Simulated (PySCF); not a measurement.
# C₃H₇NO₂: NMR shifts in gas and solvents, part 2 of 2

PySCF 2.14.0. Atoms count from 0.

## 6. Nuclear shieldings: B97-2/pcSseg-2

The job: settings as JSON, then the geometry in Å.

```
{"job": {"kind": "nmr", "xc": "B97-2", "basis": "pcSseg-2", "pop": false}, "charge": 0, "multiplicity": 1}
C     -1.061975    -0.900419    -0.120479
C     -0.095562     0.246589    -0.329283
C      1.355463    -0.183188    -0.310269
N     -0.315512     1.259503     0.769204
O     -0.716717     2.353694     0.444547
O     -0.079684     0.906026     1.901977
H     -0.857874    -1.402779     0.825796
H     -2.097000    -0.554624    -0.122544
H     -0.940422    -1.620285    -0.931615
H     -0.331932     0.797459    -1.238828
H      1.529010    -0.883852    -1.128744
H      1.594373    -0.678277     0.631512
H      2.025080     0.668489    -0.441639
```

Level: GIAO B97-2/pcSseg-2 NMR shielding, non-relativistic, gas phase.

The log of the run:

```text
coarse grid: 10832 points
cycle   1  E = -323.4159784578  dE =  1.024e+00  |g| = 1.177e+00  |ddm| = 2.390e+00
cycle   2  E = -322.8713395472  dE =  5.446e-01  |g| = 2.195e+00  |ddm| = 1.750e+00
cycle   3  E = -323.6580119384  dE = -7.867e-01  |g| = 1.306e-01  |ddm| = 1.217e+00
cycle   4  E = -323.6599975362  dE = -1.986e-03  |g| = 9.743e-02  |ddm| = 1.523e-01
cycle   5  E = -323.6614887892  dE = -1.491e-03  |g| = 5.492e-02  |ddm| = 7.592e-02
cycle   6  E = -323.6620471903  dE = -5.584e-04  |g| = 8.893e-03  |ddm| = 3.252e-02
cycle   7  E = -323.6620621971  dE = -1.501e-05  |g| = 2.153e-03  |ddm| = 6.666e-03
cycle   8  E = -323.6620631308  dE = -9.337e-07  |g| = 4.487e-04  |ddm| = 1.939e-03
final grid: 104640 points
cycle   9  E = -323.6641449657  dE = -1.234e-04  |g| = 4.644e-03  |ddm| = 6.082e-02
cycle  10  E = -323.6641406250  dE =  4.341e-06  |g| = 6.698e-03  |ddm| = 7.842e-03
cycle  11  E = -323.6641491663  dE = -8.541e-06  |g| = 1.053e-03  |ddm| = 4.473e-03
cycle  12  E = -323.6641493230  dE = -1.567e-07  |g| = 4.780e-04  |ddm| = 7.652e-04
cycle  13  E = -323.6641493650  dE = -4.196e-08  |g| = 8.452e-05  |ddm| = 2.990e-04
cycle  14  E = -323.6641493661  dE = -1.105e-09  |g| = 4.988e-05  |ddm| = 7.980e-05
cycle  15  E = -323.6641493665  dE = -4.356e-10  |g| = 1.558e-05  |ddm| = 3.309e-05
converged SCF energy = -323.6641493665

GIAO shielding tensors (ppm)
atom      isotropic    diamagn.    paramagn.     s11        s22        s33       span
  0 C      161.724     243.641     -81.917    147.301    152.903    184.967     37.666
  1 C      101.465     247.281    -145.816     71.086     73.284    160.026     88.940
  2 C      162.115     243.636     -81.521    147.596    154.031    184.718     37.122
  3 N     -168.270     308.623    -476.893   -282.319   -271.562     49.072    331.391
  4 O     -334.508     393.796    -728.304   -707.876   -416.446    120.797    828.674
  5 O     -296.171     396.446    -692.618   -656.423   -430.748    198.657    855.081
  6 H       29.925      30.828      -0.903     26.572     28.881     34.323      7.751
  7 H       30.100      29.485       0.614     26.124     27.935     36.240     10.116
  8 H       30.593      30.284       0.308     27.085     28.546     36.147      9.063
  9 H       27.042      31.998      -4.957     25.391     25.732     30.001      4.610
 10 H       30.620      30.295       0.325     27.095     28.571     36.195      9.100
 11 H       29.866      30.817      -0.952     26.562     28.743     34.293      7.731
 12 H       30.137      29.494       0.643     26.186     27.904     36.323     10.137
```

Wall time 45 s (1 thread of Intel Xeon Platinum 8488C, shared host); peak memory 1.4 GiB.

In short: δ C1 83.9, C0 23.5, N3 430.0, O4 643.0, H9 4.59, H6 1.43 ppm (means over like atoms).

## 7. Nuclear shieldings: WP04/pcSseg-2 in chloroform

Same as in step 6 but for these lines:

```diff
@@ -1,2 +1,2 @@
-{"job": {"kind": "nmr", "xc": "B97-2", "basis": "pcSseg-2", "pop": false}, "charge": 0, "multiplicity": 1}
+{"job": {"kind": "nmr", "xc": "WP04", "basis": "pcSseg-2", "pop": false, "solvent": "chloroform"}, "charge": 0, "multiplicity": 1}
 C     -1.061975    -0.900419    -0.120479
```

Method: GIAO WP04/pcSseg-2 NMR shielding, non-relativistic, IEF-PCM chloroform.

The log of the run:

```text
coarse grid: 10832 points
cycle   1  E = -330.5230847755  dE =  9.832e-01  |g| = 1.442e+00  |ddm| = 2.326e+00
cycle   2  E = -329.6767341624  dE =  8.464e-01  |g| = 2.684e+00  |ddm| = 1.930e+00
cycle   3  E = -330.8634613255  dE = -1.187e+00  |g| = 2.487e-01  |ddm| = 1.414e+00
cycle   4  E = -330.8730064004  dE = -9.545e-03  |g| = 1.457e-01  |ddm| = 2.517e-01
cycle   5  E = -330.8757282344  dE = -2.722e-03  |g| = 9.706e-02  |ddm| = 1.055e-01
cycle   6  E = -330.8774477672  dE = -1.720e-03  |g| = 1.495e-02  |ddm| = 5.044e-02
cycle   7  E = -330.8774898290  dE = -4.206e-05  |g| = 3.767e-03  |ddm| = 9.955e-03
cycle   8  E = -330.8774926272  dE = -2.798e-06  |g| = 7.046e-04  |ddm| = 2.692e-03
final grid: 104640 points
cycle   9  E = -330.8830104731  dE = -1.552e-04  |g| = 1.107e-02  |ddm| = 7.576e-02
cycle  10  E = -330.8829638802  dE =  4.659e-05  |g| = 1.922e-02  |ddm| = 1.627e-02
cycle  11  E = -330.8830346940  dE = -7.081e-05  |g| = 3.021e-03  |ddm| = 1.037e-02
cycle  12  E = -330.8830362846  dE = -1.591e-06  |g| = 6.471e-04  |ddm| = 1.675e-03
cycle  13  E = -330.8830362900  dE = -5.389e-09  |g| = 6.604e-04  |ddm| = 6.165e-04
cycle  14  E = -330.8830363683  dE = -7.833e-08  |g| = 1.447e-04  |ddm| = 3.547e-04
cycle  15  E = -330.8830363722  dE = -3.848e-09  |g| = 2.826e-05  |ddm| = 8.922e-05
cycle  16  E = -330.8830363723  dE = -1.567e-10  |g| = 4.651e-06  |ddm| = 1.915e-05
converged SCF energy = -330.8830363723

GIAO shielding tensors (ppm)
atom      isotropic    diamagn.    paramagn.     s11        s22        s33       span
  0 C      149.450     243.131     -93.682    134.349    141.032    172.968     38.618
  1 C       82.083     245.695    -163.612     45.670     54.647    145.932    100.262
  2 C      149.930     243.076     -93.146    134.744    142.234    172.811     38.067
  3 N     -201.263     309.863    -511.126   -333.619   -302.257     32.086    365.706
  4 O     -356.476     394.795    -751.271   -740.077   -444.232    114.881    854.958
  5 O     -330.156     396.757    -726.912   -707.994   -463.112    180.639    888.634
  6 H       30.129      31.214      -1.085     26.897     29.227     34.262      7.365
  7 H       30.248      29.703       0.546     26.551     28.287     35.907      9.356
  8 H       30.558      30.404       0.154     27.256     28.581     35.838      8.583
  9 H       27.087      31.437      -4.350     25.688     25.974     29.599      3.911
 10 H       30.586      30.394       0.193     27.267     28.606     35.887      8.620
 11 H       30.076      31.195      -1.119     26.891     29.102     34.235      7.344
 12 H       30.277      29.690       0.587     26.606     28.249     35.977      9.371
```

Wall time 47 s (1 thread of Intel Xeon Platinum 8488C, shared host); peak memory 1.5 GiB.

Key values: δ C1 93.0, C0 25.4, N3 451.3, O4 666.7, H9 4.78, H6 1.56 ppm (means over like atoms).

## 8. Shielding tensors: wB97X-D/pcSseg-2 in chloroform

Same as in step 7 but for these lines:

```diff
@@ -1,2 +1,2 @@
-{"job": {"kind": "nmr", "xc": "WP04", "basis": "pcSseg-2", "pop": false, "solvent": "chloroform"}, "charge": 0, "multiplicity": 1}
+{"job": {"kind": "nmr", "xc": "wB97X-D", "basis": "pcSseg-2", "pop": false, "solvent": "chloroform"}, "charge": 0, "multiplicity": 1}
 C     -1.061975    -0.900419    -0.120479
```

Level: GIAO wB97X-D/pcSseg-2 NMR shielding, non-relativistic, IEF-PCM chloroform.

The log of the run:

```text
coarse grid: 10832 points
cycle   1  E = -323.4249151337  dE =  1.191e+00  |g| = 1.205e+00  |ddm| = 2.391e+00
cycle   2  E = -323.1962185241  dE =  2.287e-01  |g| = 1.778e+00  |ddm| = 1.285e+00
cycle   3  E = -323.6809702347  dE = -4.848e-01  |g| = 6.697e-02  |ddm| = 7.708e-01
cycle   4  E = -323.6817105387  dE = -7.403e-04  |g| = 2.870e-02  |ddm| = 5.170e-02
cycle   5  E = -323.6818833411  dE = -1.728e-04  |g| = 6.836e-03  |ddm| = 2.536e-02
cycle   6  E = -323.6818965947  dE = -1.325e-05  |g| = 1.907e-03  |ddm| = 6.168e-03
cycle   7  E = -323.6818976479  dE = -1.053e-06  |g| = 1.328e-03  |ddm| = 2.688e-03
final grid: 104640 points
cycle   8  E = -323.6793622356  dE = -2.464e-04  |g| = 6.698e-03  |ddm| = 5.572e-02
cycle   9  E = -323.6793637474  dE = -1.512e-06  |g| = 6.862e-03  |ddm| = 9.380e-03
cycle  10  E = -323.6793720874  dE = -8.340e-06  |g| = 1.620e-03  |ddm| = 4.055e-03
cycle  11  E = -323.6793724521  dE = -3.646e-07  |g| = 7.000e-04  |ddm| = 1.084e-03
cycle  12  E = -323.6793725378  dE = -8.570e-08  |g| = 2.931e-04  |ddm| = 5.158e-04
cycle  13  E = -323.6793725523  dE = -1.457e-08  |g| = 4.208e-05  |ddm| = 1.680e-04
cycle  14  E = -323.6793725535  dE = -1.132e-09  |g| = 2.141e-05  |ddm| = 9.601e-05
cycle  15  E = -323.6793725538  dE = -2.871e-10  |g| = 6.929e-06  |ddm| = 3.500e-05
converged SCF energy = -323.6793725538

GIAO shielding tensors (ppm)
atom      isotropic    diamagn.    paramagn.     s11        s22        s33       span
  0 C      162.797     242.937     -80.140    147.697    154.014    186.681     38.984
  1 C       98.554     245.926    -147.372     64.519     68.579    162.565     98.046
  2 C      163.213     242.931     -79.718    147.991    155.204    186.444     38.452
  3 N     -191.547     309.015    -500.562   -329.407   -298.063     52.829    382.237
  4 O     -329.609     393.476    -723.084   -698.584   -417.471    127.229    825.813
  5 O     -297.404     395.447    -692.851   -655.627   -436.739    200.153    855.780
  6 H       29.936      30.607      -0.671     26.472     28.885     34.450      7.978
  7 H       30.040      29.207       0.833     25.946     27.845     36.330     10.384
  8 H       30.347      29.850       0.497     26.732     28.190     36.119      9.387
  9 H       26.844      31.651      -4.807     25.246     25.556     29.728      4.482
 10 H       30.375      29.854       0.521     26.741     28.212     36.173      9.432
 11 H       29.881      30.615      -0.734     26.470     28.753     34.420      7.950
 12 H       30.073      29.234       0.839     26.005     27.806     36.407     10.403
```

It took 60 s on 1 thread of Intel Xeon Platinum 8488C, shared host; peak memory 1.6 GiB.

This run: δ C1 88.6, C0 24.1, N3 456.1, O4 648.6, H9 4.77, H6 1.51 ppm (means over like atoms).

## 9. Comparing the runs: NMR shifts

Shifts (ppm), means over like atoms, with basis size and wall time:

```
                           run    C1    C0    H9    H6     N3     O4  functions  time
                 PBE0/pcSseg-2  84.6  23.3  4.62  1.42  439.2  653.3        314  51 s
                  KT3/pcSseg-2  82.7  23.8  4.62  1.43  400.3  606.0        314  61 s
              wB97X-D/pcSseg-2  85.4  23.3  4.56  1.43  444.7  657.3        314  60 s
                B97-2/pcSseg-2  83.9  23.5  4.59  1.43  430.0  643.0        314  45 s
   WP04/pcSseg-2 in chloroform  93.0  25.4  4.78  1.56  451.3  666.7        314  47 s
wB97X-D/pcSseg-2 in chloroform  88.6  24.1  4.77  1.51  456.1  648.6        314  60 s
                      measured  78.8  20.8  4.44  1.53      –      –          –     –
```

Measured: solution, not stated per compound (mostly CDCl3 or CCl4); Pretsch, Buehlmann, Badertscher, Structure Determination of Organic Compounds, 4th ed. (2009).

## 10. Outcome

What follows sums up all 2 parts.

| quantity | value |
| --- | --- |
| rotational constants (main isotopes) | 5.22, 2.93, 2.73 GHz |
| 13C shifts against TMS (PBE0/pcSseg-2, means over atoms taken as alike) | 84.6, 23.3 ppm |
| 1H shifts against TMS (PBE0/pcSseg-2, means over atoms taken as alike) | 4.62, 1.42 ppm |
| 15N shifts against NH3 (PBE0/pcSseg-2) | 439.2 ppm |
| 17O shifts against H2O (PBE0/pcSseg-2, means over atoms taken as alike) | 653.3 ppm |
| measured, and computed on the same scale | C1 δ 78.8, 84.6; C0 δ 20.8, 23.3; H9 δ 4.44, 4.62; H6 δ 1.53, 1.42 ppm |
| range of the shift of N3 (wB97X-D/pcSseg-2 runs) | 444.7 to 456.1 ppm |

In words: The optimisation took 9 steps and gained 0.111 eV; among the close pairs (by a distance rule), C0–H8 changed most, from 1.050 to 1.091 Å. H9 (hydrogen on an sp3 CH bonded to N) lies farthest downfield among hydrogen, at 4.62 ppm; its carbon carries N, which withdraws density. At PBE0/pcSseg-2: The widest tensor belongs to O4, O5: span 855 ppm, with a paramagnetic part of -718 ppm. 2 measured 13C shifts can be compared: mean absolute error 4.2 ppm, mean signed error +4.2 ppm. 2 measured 1H shifts can be compared: mean absolute error 0.14 ppm, mean signed error +0.03 ppm. Vibration, temperature and solvent are missing from the calculation, and it holds one conformer, so part of the miss against the measured shifts is not the functional's. At one level, wB97X-D/pcSseg-2: In ppm, N3 moves most: its shift spreads over 11.4 ppm, from 444.7 (wB97X-D/pcSseg-2) to 456.1 (wB97X-D/pcSseg-2 in chloroform).
